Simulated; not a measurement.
The lattice constants in a series of structures.

Cell A: ScAlN2 (P3m1), 4 atoms in the cell; this is a structure built by hand that this text hasn't matched to a measured one, k-point mesh 12×12×8 on the run's own vectors.
```xyz
4
Lattice="3.3404 0.0000 0.0000 -1.6702 2.8929 0.0000 0.0000 0.0000 5.1951" Properties=species:S:1:pos:R:3 pbc="T T T"
Al     0.0000     0.0000    -0.0063
N      0.0000     1.9286     0.4939
Sc     0.0000     1.9286     2.6575
N      0.0000     0.0000     3.2968
```

Cell B: ScAlN2 (P3m1), 8 atoms in the cell; this is a structure built by hand that this text hasn't matched to a measured one, k-point mesh 12×12×4 on the run's own vectors.
```xyz
8
Lattice="3.3223 0.0000 0.0000 -1.6612 2.8772 0.0000 0.0000 0.0000 10.4951" Properties=species:S:1:pos:R:3 pbc="T T T"
Al     0.0000     0.0000     0.0982
N      0.0000     1.9181     0.5905
Al     0.0000     1.9181     2.4984
N      0.0000     0.0000     3.0199
Sc     0.0000     0.0000     5.1780
N      0.0000     1.9181     5.8914
Sc     0.0000     1.9181     8.0286
N      0.0000     0.0000     8.6992
```

Plane-wave PAW calculations with the program, its PAW set soft_1. Each column's cells are at rest at that level. No structure search was made; lower ones may exist. The meshes named are those of the closing points. Distinct lengths of the conventional cell; for sheets those of the run's cell.

Values (Å):

```json
[
 {"cell": "A", "PBE": "3.340, 5.195"},
 {"cell": "B", "PBE": "3.322, 10.495"}
]
```

With PBE the first length of A exceeds that of B by 0.018 Å.
